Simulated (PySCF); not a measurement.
# CH₇F₄N, a solvent cluster: interaction energy, part 2 of 4

PySCF 2.14.0. Atoms count from 0, parts from 1. The steps go on from the part before.

### Step 3. Counterpoise and decomposition: B3LYP-D3(BJ)/def2-SVPD, 600 fs

Job settings and geometry (Å):

```
{"job": {"kind": "inter", "xc": "B3LYP", "basis": "def2-SVPD", "disp": "d3bj"}, "charge": 0, "multiplicity": 1, "parts": [{"atoms": "0-4", "charge": 0, "multiplicity": 1}, {"atoms": "5-6", "charge": 0, "multiplicity": 1}, {"atoms": "7-8", "charge": 0, "multiplicity": 1}, {"atoms": "9-10", "charge": 0, "multiplicity": 1}, {"atoms": "11-12", "charge": 0, "multiplicity": 1}]}
C      0.111498     1.653017    -1.940220
N      0.297085     1.491285    -0.737168
H      0.072848     0.771525    -2.611578
H      0.156477     2.550521    -2.506374
H      0.226535     2.329128    -0.265372
F     -0.108961     0.226282     1.255214
H      0.087794     0.463526     0.333455
F      0.922432    -1.808310     2.368101
H      0.520334    -1.034522     2.080500
F      2.119493    -0.811624    -1.591591
H      2.056996    -1.615318    -1.072618
F      1.541192    -2.516481     0.159349
H      1.469559    -2.649485     1.109615
```

With the program's defaults for keys left out, this is: B3LYP-D3(BJ)/def2-SVPD interaction energy, counterpoise and uncorrected, gas phase.

The log of the run:

```text
part 1, own basis, geometry of the cluster
coarse grid: 4008 points
cycle   1  E = -94.5152026813  dE =  1.803e-01  |g| = 3.390e-01  |ddm| = 3.041e+00
cycle   2  E = -94.4581307266  dE =  5.707e-02  |g| = 6.056e-01  |ddm| = 1.942e+00
cycle   3  E = -94.5426620957  dE = -8.453e-02  |g| = 6.372e-02  |ddm| = 1.245e+00
cycle   4  E = -94.5436342885  dE = -9.722e-04  |g| = 1.815e-02  |ddm| = 8.893e-02
cycle   5  E = -94.5437133462  dE = -7.906e-05  |g| = 2.363e-03  |ddm| = 1.833e-02
cycle   6  E = -94.5437146242  dE = -1.278e-06  |g| = 3.382e-04  |ddm| = 2.830e-03
final grid: 38320 points
cycle   7  E = -94.5577045914  dE = -1.109e-05  |g| = 2.951e-03  |ddm| = 4.045e-02
cycle   8  E = -94.5577035163  dE =  1.075e-06  |g| = 3.702e-03  |ddm| = 1.362e-02
cycle   9  E = -94.5577066357  dE = -3.119e-06  |g| = 7.904e-04  |ddm| = 7.841e-03
cycle  10  E = -94.5577067781  dE = -1.423e-07  |g| = 6.168e-05  |ddm| = 8.686e-04
cycle  11  E = -94.5577067790  dE = -9.478e-10  |g| = 8.112e-06  |ddm| = 8.842e-05
converged SCF energy = -94.5577067790

part 2, own basis, geometry of the cluster
coarse grid: 1712 points
cycle   1  E = -100.3271695562  dE = -6.756e-02  |g| = 4.557e-01  |ddm| = 9.402e-01
cycle   2  E = -100.2694459650  dE =  5.772e-02  |g| = 7.693e-01  |ddm| = 6.785e-01
cycle   3  E = -100.3653560764  dE = -9.591e-02  |g| = 2.523e-02  |ddm| = 3.988e-01
cycle   4  E = -100.3654614917  dE = -1.054e-04  |g| = 3.867e-03  |ddm| = 1.818e-02
cycle   5  E = -100.3654635497  dE = -2.058e-06  |g| = 3.917e-04  |ddm| = 1.730e-03
final grid: 16976 points
cycle   6  E = -100.3746513899  dE = -1.196e-05  |g| = 5.753e-04  |ddm| = 7.511e-03
cycle   7  E = -100.3746514566  dE = -6.666e-08  |g| = 6.363e-05  |ddm| = 4.685e-04
cycle   8  E = -100.3746514574  dE = -7.833e-10  |g| = 3.218e-05  |ddm| = 7.159e-05
cycle   9  E = -100.3746514575  dE = -7.446e-11  |g| = 2.529e-05  |ddm| = 2.800e-05
converged SCF energy = -100.3746514575

part 3, own basis, geometry of the cluster
coarse grid: 1712 points
cycle   1  E = -100.3316802741  dE = -3.556e-02  |g| = 4.518e-01  |ddm| = 9.871e-01
cycle   2  E = -100.2845308901  dE =  4.715e-02  |g| = 7.231e-01  |ddm| = 6.497e-01
cycle   3  E = -100.3676379025  dE = -8.311e-02  |g| = 2.411e-02  |ddm| = 3.785e-01
cycle   4  E = -100.3677327543  dE = -9.485e-05  |g| = 3.045e-03  |ddm| = 1.718e-02
cycle   5  E = -100.3677339964  dE = -1.242e-06  |g| = 3.382e-04  |ddm| = 1.410e-03
final grid: 16976 points
cycle   6  E = -100.3767696368  dE = -1.296e-05  |g| = 1.387e-03  |ddm| = 8.658e-03
cycle   7  E = -100.3767694080  dE =  2.288e-07  |g| = 1.941e-03  |ddm| = 1.596e-03
cycle   8  E = -100.3767699993  dE = -5.913e-07  |g| = 8.174e-05  |ddm| = 1.040e-03
cycle   9  E = -100.3767700004  dE = -1.178e-09  |g| = 1.159e-05  |ddm| = 5.668e-05
cycle  10  E = -100.3767700005  dE = -2.461e-11  |g| = 1.982e-06  |ddm| = 8.291e-06
converged SCF energy = -100.3767700005

part 4, own basis, geometry of the cluster
coarse grid: 1712 points
cycle   1  E = -100.3288646654  dE = -6.035e-02  |g| = 4.544e-01  |ddm| = 9.508e-01
cycle   2  E = -100.2740545106  dE =  5.481e-02  |g| = 7.568e-01  |ddm| = 6.708e-01
cycle   3  E = -100.3664377522  dE = -9.238e-02  |g| = 2.501e-02  |ddm| = 3.934e-01
cycle   4  E = -100.3665409319  dE = -1.032e-04  |g| = 3.644e-03  |ddm| = 1.795e-02
cycle   5  E = -100.3665427481  dE = -1.816e-06  |g| = 3.763e-04  |ddm| = 1.642e-03
final grid: 16976 points
cycle   6  E = -100.3756542635  dE = -1.289e-05  |g| = 7.224e-04  |ddm| = 7.929e-03
cycle   7  E = -100.3756542916  dE = -2.813e-08  |g| = 7.376e-04  |ddm| = 6.869e-04
cycle   8  E = -100.3756543736  dE = -8.192e-08  |g| = 1.990e-04  |ddm| = 4.861e-04
cycle   9  E = -100.3756543797  dE = -6.139e-09  |g| = 4.447e-06  |ddm| = 9.579e-05
cycle  10  E = -100.3756543797  dE = -6.892e-12  |g| = 9.825e-07  |ddm| = 5.095e-06
converged SCF energy = -100.3756543797

part 5, own basis, geometry of the cluster
coarse grid: 1712 points
cycle   1  E = -100.3284438568  dE = -6.229e-02  |g| = 4.547e-01  |ddm| = 9.480e-01
cycle   2  E = -100.2728931425  dE =  5.555e-02  |g| = 7.600e-01  |ddm| = 6.728e-01
cycle   3  E = -100.3661723389  dE = -9.328e-02  |g| = 2.507e-02  |ddm| = 3.948e-01
cycle   4  E = -100.3662761286  dE = -1.038e-04  |g| = 3.701e-03  |ddm| = 1.801e-02
cycle   5  E = -100.3662780054  dE = -1.877e-06  |g| = 3.802e-04  |ddm| = 1.665e-03
final grid: 16976 points
cycle   6  E = -100.3754167360  dE = -1.283e-05  |g| = 6.540e-04  |ddm| = 7.838e-03
cycle   7  E = -100.3754167845  dE = -4.842e-08  |g| = 5.389e-04  |ddm| = 5.755e-04
cycle   8  E = -100.3754168224  dE = -3.799e-08  |g| = 2.480e-04  |ddm| = 4.112e-04
cycle   9  E = -100.3754168320  dE = -9.568e-09  |g| = 3.870e-06  |ddm| = 1.203e-04
cycle  10  E = -100.3754168320  dE = -5.457e-12  |g| = 6.032e-07  |ddm| = 4.728e-06
converged SCF energy = -100.3754168320

part 1, own basis, relaxed alone: E = -94.5672418769 (as before)

part 2, own basis, relaxed alone: E = -100.3767447041 (as before)

part 3, own basis, relaxed alone: E = -100.3767447041 (as before)

part 4, own basis, relaxed alone: E = -100.3767447041 (as before)

part 5, own basis, relaxed alone: E = -100.3767447041 (as before)

cluster
final grid: 106224 points
cycle   1  E = -496.1147188439  dE = -7.917e-02  |g| = 1.085e-01  |ddm| = 2.347e+00
cycle   2  E = -496.1119318005  dE =  2.787e-03  |g| = 1.638e-01  |ddm| = 2.696e-01
cycle   3  E = -496.1175633190  dE = -5.632e-03  |g| = 2.978e-02  |ddm| = 1.479e-01
cycle   4  E = -496.1177352489  dE = -1.719e-04  |g| = 8.771e-03  |ddm| = 3.277e-02
cycle   5  E = -496.1177495437  dE = -1.429e-05  |g| = 2.921e-03  |ddm| = 9.803e-03
cycle   6  E = -496.1177509212  dE = -1.378e-06  |g| = 9.402e-04  |ddm| = 2.878e-03
cycle   7  E = -496.1177510831  dE = -1.620e-07  |g| = 1.741e-04  |ddm| = 8.777e-04
cycle   8  E = -496.1177510889  dE = -5.736e-09  |g| = 4.570e-05  |ddm| = 1.876e-04
cycle   9  E = -496.1177510892  dE = -3.286e-10  |g| = 1.444e-05  |ddm| = 4.267e-05
converged SCF energy = -496.1177510892

part 1 in the basis of the cluster
final grid: 106224 points
cycle   1  E = -94.5594474496  dE = -1.741e-03  |g| = 3.192e-03  |ddm| = 1.764e+00
cycle   2  E = -94.5594517407  dE = -4.291e-06  |g| = 2.182e-03  |ddm| = 7.474e-02
cycle   3  E = -94.5594520608  dE = -3.201e-07  |g| = 1.838e-03  |ddm| = 4.021e-03
cycle   4  E = -94.5594527966  dE = -7.357e-07  |g| = 2.629e-04  |ddm| = 2.455e-03
cycle   5  E = -94.5594528142  dE = -1.766e-08  |g| = 4.565e-05  |ddm| = 4.022e-04
cycle   6  E = -94.5594528148  dE = -5.228e-10  |g| = 5.485e-06  |ddm| = 6.829e-05
converged SCF energy = -94.5594528148

part 2 in the basis of the cluster
final grid: 106224 points
cycle   1  E = -100.3758512400  dE = -1.205e-03  |g| = 2.045e-03  |ddm| = 6.347e-01
cycle   2  E = -100.3758522242  dE = -9.841e-07  |g| = 1.567e-03  |ddm| = 2.174e-02
cycle   3  E = -100.3758525075  dE = -2.834e-07  |g| = 8.060e-04  |ddm| = 1.478e-03
cycle   4  E = -100.3758526100  dE = -1.024e-07  |g| = 1.558e-05  |ddm| = 5.761e-04
cycle   5  E = -100.3758526100  dE = -3.567e-11  |g| = 1.882e-06  |ddm| = 1.665e-05
converged SCF energy = -100.3758526100

part 3 in the basis of the cluster
final grid: 106224 points
cycle   1  E = -100.3777148570  dE = -9.470e-04  |g| = 1.806e-03  |ddm| = 4.367e-01
cycle   2  E = -100.3777155258  dE = -6.689e-07  |g| = 1.555e-03  |ddm| = 1.440e-02
cycle   3  E = -100.3777158458  dE = -3.200e-07  |g| = 5.803e-04  |ddm| = 1.227e-03
cycle   4  E = -100.3777158984  dE = -5.258e-08  |g| = 1.219e-05  |ddm| = 4.658e-04
cycle   5  E = -100.3777158984  dE = -2.204e-11  |g| = 1.185e-06  |ddm| = 1.119e-05
converged SCF energy = -100.3777158984

part 4 in the basis of the cluster
final grid: 106224 points
cycle   1  E = -100.3764020691  dE = -7.534e-04  |g| = 1.530e-03  |ddm| = 3.988e-01
cycle   2  E = -100.3764027285  dE = -6.594e-07  |g| = 1.198e-03  |ddm| = 1.359e-02
cycle   3  E = -100.3764029021  dE = -1.736e-07  |g| = 5.797e-04  |ddm| = 1.060e-03
cycle   4  E = -100.3764029550  dE = -5.300e-08  |g| = 2.329e-05  |ddm| = 4.409e-04
cycle   5  E = -100.3764029551  dE = -7.955e-11  |g| = 1.187e-06  |ddm| = 2.543e-05
converged SCF energy = -100.3764029551

part 5 in the basis of the cluster
final grid: 106224 points
cycle   1  E = -100.3764816106  dE = -1.066e-03  |g| = 1.963e-03  |ddm| = 4.179e-01
cycle   2  E = -100.3764827619  dE = -1.151e-06  |g| = 1.298e-03  |ddm| = 1.907e-02
cycle   3  E = -100.3764829183  dE = -1.564e-07  |g| = 8.425e-04  |ddm| = 1.648e-03
cycle   4  E = -100.3764830297  dE = -1.114e-07  |g| = 2.730e-05  |ddm| = 5.315e-04
cycle   5  E = -100.3764830298  dE = -1.170e-10  |g| = 1.526e-06  |ddm| = 2.645e-05
converged SCF energy = -100.3764830298

Interaction energy (kcal/mol)
  counterpoise      -35.900
  uncorrected       -39.491
  dispersion part    -3.367
  deformation         8.791
  binding           -27.108

Decomposition of the uncorrected value (kcal/mol)
  electrostatic     -64.499
  Pauli              79.954
  orbital           -51.580
  dispersion         -3.367

Charge of each part in the cluster: 0.091 -0.044 -0.004 -0.032 -0.010
```

Wall time 60 s (1 thread of Arm Neoverse N1, shared host); peak memory 0.56 GiB.

Counterpoise interaction energy: -35.90 kcal/mol.

### Step 4. Counterpoise and decomposition: B3LYP-D3(BJ)/def2-SVPD, 825 fs

Job settings and geometry (Å):

```
{"job": {"kind": "inter", "xc": "B3LYP", "basis": "def2-SVPD", "disp": "d3bj"}, "charge": 0, "multiplicity": 1, "parts": [{"atoms": "0-4", "charge": 0, "multiplicity": 1}, {"atoms": "5-6", "charge": 0, "multiplicity": 1}, {"atoms": "7-8", "charge": 0, "multiplicity": 1}, {"atoms": "9-10", "charge": 0, "multiplicity": 1}, {"atoms": "11-12", "charge": 0, "multiplicity": 1}]}
C     -0.005174     1.668912    -1.234564
N      0.796534     1.715866    -0.256292
H     -0.698960     0.904916    -1.154821
H      0.073269     2.064203    -2.315958
H      1.512001     2.483350    -0.374641
F      0.480287     0.581851     2.025655
H      0.379675     1.255398     1.287853
F      0.503045    -1.815412     1.313992
H      0.688667    -0.918094     1.615376
F      1.413763    -1.280852    -2.968503
H      1.571231    -1.916725    -2.392643
F      0.765479    -3.018640    -0.746939
H      0.903244    -3.208362     0.203369
```

With the program's defaults for keys left out, this is: B3LYP-D3(BJ)/def2-SVPD interaction energy, counterpoise and uncorrected, gas phase.

The log of the run:

```text
part 1, own basis, geometry of the cluster
coarse grid: 4008 points
cycle   1  E = -94.5204428205  dE =  5.764e-02  |g| = 2.960e-01  |ddm| = 2.817e+00
cycle   2  E = -94.4688837859  dE =  5.156e-02  |g| = 5.590e-01  |ddm| = 1.377e+00
cycle   3  E = -94.5421645135  dE = -7.328e-02  |g| = 6.541e-02  |ddm| = 8.526e-01
cycle   4  E = -94.5431867687  dE = -1.022e-03  |g| = 1.994e-02  |ddm| = 8.494e-02
cycle   5  E = -94.5432854800  dE = -9.871e-05  |g| = 2.824e-03  |ddm| = 2.013e-02
cycle   6  E = -94.5432873898  dE = -1.910e-06  |g| = 3.480e-04  |ddm| = 3.562e-03
final grid: 38320 points
cycle   7  E = -94.5564608630  dE = -1.055e-05  |g| = 2.957e-03  |ddm| = 2.809e-02
cycle   8  E = -94.5564589799  dE =  1.883e-06  |g| = 4.175e-03  |ddm| = 1.131e-02
cycle   9  E = -94.5564628552  dE = -3.875e-06  |g| = 9.917e-04  |ddm| = 6.912e-03
cycle  10  E = -94.5564630881  dE = -2.329e-07  |g| = 1.279e-04  |ddm| = 9.700e-04
cycle  11  E = -94.5564630920  dE = -3.853e-09  |g| = 1.921e-05  |ddm| = 1.439e-04
cycle  12  E = -94.5564630921  dE = -9.311e-11  |g| = 3.106e-06  |ddm| = 2.741e-05
converged SCF energy = -94.5564630921

part 2, own basis, geometry of the cluster
coarse grid: 1712 points
cycle   1  E = -100.3211293985  dE = -8.333e-02  |g| = 4.595e-01  |ddm| = 9.164e-01
cycle   2  E = -100.2552025753  dE =  6.593e-02  |g| = 8.030e-01  |ddm| = 6.994e-01
cycle   3  E = -100.3610114508  dE = -1.058e-01  |g| = 2.568e-02  |ddm| = 4.139e-01
cycle   4  E = -100.3611218392  dE = -1.104e-04  |g| = 4.469e-03  |ddm| = 1.875e-02
cycle   5  E = -100.3611246273  dE = -2.788e-06  |g| = 4.367e-04  |ddm| = 1.972e-03
final grid: 16976 points
cycle   6  E = -100.3711733659  dE = -1.026e-05  |g| = 1.682e-03  |ddm| = 5.921e-03
cycle   7  E = -100.3711727753  dE =  5.906e-07  |g| = 2.531e-03  |ddm| = 2.141e-03
cycle   8  E = -100.3711737914  dE = -1.016e-06  |g| = 9.766e-05  |ddm| = 1.323e-03
cycle   9  E = -100.3711737931  dE = -1.703e-09  |g| = 9.785e-06  |ddm| = 6.773e-05
cycle  10  E = -100.3711737931  dE = -1.900e-11  |g| = 1.287e-06  |ddm| = 6.834e-06
converged SCF energy = -100.3711737931

part 3, own basis, geometry of the cluster
coarse grid: 1712 points
cycle   1  E = -100.3283114593  dE = -6.363e-02  |g| = 4.550e-01  |ddm| = 9.461e-01
cycle   2  E = -100.2722251211  dE =  5.609e-02  |g| = 7.623e-01  |ddm| = 6.742e-01
cycle   3  E = -100.3661586001  dE = -9.393e-02  |g| = 2.510e-02  |ddm| = 3.958e-01
cycle   4  E = -100.3662627086  dE = -1.041e-04  |g| = 3.742e-03  |ddm| = 1.805e-02
cycle   5  E = -100.3662646293  dE = -1.921e-06  |g| = 3.831e-04  |ddm| = 1.681e-03
final grid: 16976 points
cycle   6  E = -100.3752429718  dE = -1.214e-05  |g| = 6.748e-04  |ddm| = 7.703e-03
cycle   7  E = -100.3752430160  dE = -4.421e-08  |g| = 5.661e-04  |ddm| = 5.760e-04
cycle   8  E = -100.3752430583  dE = -4.236e-08  |g| = 2.500e-04  |ddm| = 4.231e-04
cycle   9  E = -100.3752430681  dE = -9.718e-09  |g| = 4.718e-06  |ddm| = 1.224e-04
cycle  10  E = -100.3752430681  dE = -5.400e-12  |g| = 9.133e-07  |ddm| = 5.025e-06
converged SCF energy = -100.3752430681

part 4, own basis, geometry of the cluster
coarse grid: 1712 points
cycle   1  E = -100.3293049377  dE = -2.208e-03  |g| = 4.514e-01  |ddm| = 1.037e+00
cycle   2  E = -100.2887984271  dE =  4.051e-02  |g| = 6.932e-01  |ddm| = 6.311e-01
cycle   3  E = -100.3639633511  dE = -7.516e-02  |g| = 2.264e-02  |ddm| = 3.653e-01
cycle   4  E = -100.3640462010  dE = -8.285e-05  |g| = 2.517e-03  |ddm| = 1.621e-02
cycle   5  E = -100.3640470300  dE = -8.290e-07  |g| = 3.072e-04  |ddm| = 1.209e-03
final grid: 16976 points
cycle   6  E = -100.3734469170  dE = -8.488e-06  |g| = 1.395e-03  |ddm| = 7.102e-03
cycle   7  E = -100.3734466830  dE =  2.340e-07  |g| = 1.922e-03  |ddm| = 1.651e-03
cycle   8  E = -100.3734472542  dE = -5.712e-07  |g| = 6.965e-05  |ddm| = 1.027e-03
cycle   9  E = -100.3734472550  dE = -8.503e-10  |g| = 1.407e-05  |ddm| = 5.593e-05
converged SCF energy = -100.3734472550

part 5, own basis, geometry of the cluster
coarse grid: 1712 points
cycle   1  E = -100.3258515594  dE = -7.113e-02  |g| = 4.563e-01  |ddm| = 9.349e-01
cycle   2  E = -100.2665167001  dE =  5.933e-02  |g| = 7.760e-01  |ddm| = 6.827e-01
cycle   3  E = -100.3643683730  dE = -9.785e-02  |g| = 2.535e-02  |ddm| = 4.019e-01
cycle   4  E = -100.3644750469  dE = -1.067e-04  |g| = 3.988e-03  |ddm| = 1.831e-02
cycle   5  E = -100.3644772430  dE = -2.196e-06  |g| = 4.001e-04  |ddm| = 1.778e-03
final grid: 16976 points
cycle   6  E = -100.3740270573  dE = -1.232e-05  |g| = 7.068e-04  |ddm| = 7.087e-03
cycle   7  E = -100.3740270785  dE = -2.123e-08  |g| = 6.429e-04  |ddm| = 7.718e-04
cycle   8  E = -100.3740271343  dE = -5.584e-08  |g| = 2.270e-04  |ddm| = 4.315e-04
cycle   9  E = -100.3740271428  dE = -8.456e-09  |g| = 7.981e-06  |ddm| = 1.297e-04
cycle  10  E = -100.3740271428  dE = -1.408e-11  |g| = 1.490e-06  |ddm| = 6.338e-06
converged SCF energy = -100.3740271428

part 1, own basis, relaxed alone: E = -94.5672418769 (as before)

part 2, own basis, relaxed alone: E = -100.3767447041 (as before)

part 3, own basis, relaxed alone: E = -100.3767447041 (as before)

part 4, own basis, relaxed alone: E = -100.3767447041 (as before)

part 5, own basis, relaxed alone: E = -100.3767447041 (as before)

cluster
final grid: 106224 points
cycle   1  E = -496.0977087243  dE = -5.253e-02  |g| = 9.554e-02  |ddm| = 1.592e+00
cycle   2  E = -496.0937898031  dE =  3.919e-03  |g| = 1.678e-01  |ddm| = 2.295e-01
cycle   3  E = -496.1000137301  dE = -6.224e-03  |g| = 2.363e-02  |ddm| = 1.380e-01
cycle   4  E = -496.1001313080  dE = -1.176e-04  |g| = 5.584e-03  |ddm| = 2.800e-02
cycle   5  E = -496.1001371873  dE = -5.879e-06  |g| = 2.507e-03  |ddm| = 8.333e-03
cycle   6  E = -496.1001383107  dE = -1.123e-06  |g| = 6.630e-04  |ddm| = 2.252e-03
cycle   7  E = -496.1001383834  dE = -7.278e-08  |g| = 1.893e-04  |ddm| = 6.389e-04
cycle   8  E = -496.1001383914  dE = -7.970e-09  |g| = 2.798e-05  |ddm| = 1.836e-04
cycle   9  E = -496.1001383915  dE = -1.138e-10  |g| = 1.872e-05  |ddm| = 3.860e-05
converged SCF energy = -496.1001383915

part 1 in the basis of the cluster
final grid: 106224 points
cycle   1  E = -94.5577997068  dE = -1.340e-03  |g| = 3.402e-03  |ddm| = 1.186e+00
cycle   2  E = -94.5578035194  dE = -3.813e-06  |g| = 3.141e-03  |ddm| = 5.901e-02
cycle   3  E = -94.5578050890  dE = -1.570e-06  |g| = 1.795e-03  |ddm| = 4.193e-03
cycle   4  E = -94.5578057489  dE = -6.599e-07  |g| = 5.387e-04  |ddm| = 2.587e-03
cycle   5  E = -94.5578058255  dE = -7.662e-08  |g| = 3.992e-05  |ddm| = 6.635e-04
cycle   6  E = -94.5578058259  dE = -3.927e-10  |g| = 4.690e-06  |ddm| = 6.517e-05
converged SCF energy = -94.5578058259

part 2 in the basis of the cluster
final grid: 106224 points
cycle   1  E = -100.3720848779  dE = -9.096e-04  |g| = 1.858e-03  |ddm| = 3.011e-01
cycle   2  E = -100.3720855411  dE = -6.633e-07  |g| = 1.734e-03  |ddm| = 1.273e-02
cycle   3  E = -100.3720859542  dE = -4.131e-07  |g| = 6.320e-04  |ddm| = 1.378e-03
cycle   4  E = -100.3720860181  dE = -6.386e-08  |g| = 1.759e-05  |ddm| = 4.752e-04
cycle   5  E = -100.3720860181  dE = -4.613e-11  |g| = 1.427e-06  |ddm| = 1.914e-05
converged SCF energy = -100.3720860181

part 3 in the basis of the cluster
final grid: 106224 points
cycle   1  E = -100.3762002618  dE = -9.595e-04  |g| = 1.852e-03  |ddm| = 4.335e-01
cycle   2  E = -100.3762011438  dE = -8.820e-07  |g| = 1.495e-03  |ddm| = 1.651e-02
cycle   3  E = -100.3762014207  dE = -2.769e-07  |g| = 6.960e-04  |ddm| = 1.393e-03
cycle   4  E = -100.3762014971  dE = -7.644e-08  |g| = 1.867e-05  |ddm| = 4.953e-04
cycle   5  E = -100.3762014972  dE = -5.521e-11  |g| = 1.361e-06  |ddm| = 1.716e-05
converged SCF energy = -100.3762014972

part 4 in the basis of the cluster
final grid: 106224 points
cycle   1  E = -100.3738792394  dE = -4.342e-04  |g| = 1.095e-03  |ddm| = 2.496e-01
cycle   2  E = -100.3738796860  dE = -4.466e-07  |g| = 8.099e-04  |ddm| = 9.575e-03
cycle   3  E = -100.3738797642  dE = -7.821e-08  |g| = 3.856e-04  |ddm| = 7.552e-04
cycle   4  E = -100.3738797873  dE = -2.312e-08  |g| = 3.055e-06  |ddm| = 2.814e-04
cycle   5  E = -100.3738797873  dE = -1.776e-12  |g| = 7.041e-07  |ddm| = 7.295e-06
converged SCF energy = -100.3738797873

part 5 in the basis of the cluster
final grid: 106224 points
cycle   1  E = -100.3746409592  dE = -6.155e-04  |g| = 1.590e-03  |ddm| = 2.498e-01
cycle   2  E = -100.3746416280  dE = -6.687e-07  |g| = 1.373e-03  |ddm| = 1.037e-02
cycle   3  E = -100.3746418774  dE = -2.494e-07  |g| = 5.729e-04  |ddm| = 1.162e-03
cycle   4  E = -100.3746419295  dE = -5.213e-08  |g| = 2.044e-05  |ddm| = 3.764e-04
cycle   5  E = -100.3746419296  dE = -6.929e-11  |g| = 9.238e-07  |ddm| = 1.886e-05
converged SCF energy = -100.3746419296

Interaction energy (kcal/mol)
  counterpoise      -31.367
  uncorrected       -34.046
  dispersion part    -2.801
  deformation        14.978
  binding           -16.389

Decomposition of the uncorrected value (kcal/mol)
  electrostatic     -45.968
  Pauli              49.208
  orbital           -34.485
  dispersion         -2.801

Charge of each part in the cluster: 0.085 -0.027 -0.030 -0.009 -0.019
```

Wall time 60 s (1 thread of Arm Neoverse N1, shared host); peak memory 0.56 GiB.

Counterpoise interaction energy: -31.37 kcal/mol.

[end of part 2 of 4]
